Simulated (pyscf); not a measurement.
PySCF, gas phase, ωB97X-D3(BJ)/def2-SVP geometries. Correlated levels are frozen-core, on RHF or UHF. ΔMP2 is the change of the MP2 total energy from the triple- to the quadruple-zeta basis.

Problem. PBE/def2-TZVP puts the barrier of HO–B(Cl)–Cl (SMILES OB(Cl)Cl) + H• (SMILES [H]) → [HO–B–Cl]• (SMILES O[B]Cl) + HCl (SMILES Cl) (atom transfer; doublet surface; B–Cl broken, Cl–H formed) at 20.1 kcal/mol and the reaction energy at +15.6 kcal/mol, from the separated reactants. What do M06-2X/def2-TZVP, ωB97M-D3(BJ)/def2-TZVP, CCSD(T)/def2-TZVPP + ΔMP2(QZVPP) give on the same structures?

Solution. M06-2X: ΔE‡ = 28.4 kcal/mol, ΔE = +15.9 kcal/mol; ωB97M-D3(BJ): ΔE‡ = 29.9 kcal/mol, ΔE = +18.1 kcal/mol; CCSD(T): ΔE‡ = 28.4 kcal/mol, ΔE = +15.3 kcal/mol. PBE's barrier lies under all of them, by 8.2 to 9.7 kcal/mol. Its reaction energy is close to those of M06-2X and CCSD(T), and about 2.5 kcal/mol below that of ωB97M-D3(BJ). Low barriers are usual for a GGA, whose delocalisation error favours stretched bonds. One saddle was located; it need not be the lowest between these sides. The angle at the transferred Cl is 166°. The CCSD(T) − MP2 part came from the unnamed code, without density fitting, on the same reference.
